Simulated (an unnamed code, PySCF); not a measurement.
Species: C$_{2}$H$_{4}$N (charge 0, doublet). It need not be the lowest isomer of its formula. 
Coordinates optimised at B3LYP-D3(BJ)/def2-TZVP (unnamed code):
```xyz
7

C     -0.0457    -0.3973     0.7584
N     -0.0607     0.8215     0.0893
C     -0.0971    -0.4379    -0.7019
H      0.8098     1.3463     0.0624
H     -1.0327    -0.6156    -1.2183
H      0.7108    -0.7482     1.4482
H      0.7934    -0.7221    -1.2562
```
Charge 0, spin multiplicity 2.

Dipole moments at this geometry, in debye (magnitudes).

| level | program | dipole (D) |
|---|---|---|
| PBE/def2-TZVPD | unnamed code | 1.92 |
| BLYP/def2-TZVPD | unnamed code | 1.92 |
| revPBE/def2-TZVPD | unnamed code | 1.90 |
| r2SCAN/def2-TZVPD | unnamed code | 1.94 |
| B97M-V/def2-TZVPD | unnamed code | 1.88 |
| B3LYP/def2-TZVPD | unnamed code | 1.96 |
| PBE0/def2-TZVPD | unnamed code | 1.97 |
| TPSSh/def2-TZVPD | PySCF | 1.94 |
| r2SCANh/def2-TZVPD | unnamed code | 1.95 |
| r2SCAN0/def2-TZVPD | unnamed code | 1.97 |
| M06-2X/def2-TZVPD | PySCF | 1.98 |
| MN15/def2-TZVPD | PySCF | 1.97 |
| wB97X-V/def2-TZVPD | unnamed code | 2.03 |
| CCSD(T)/aug-cc-pVDZ | unnamed code | 1.97 |
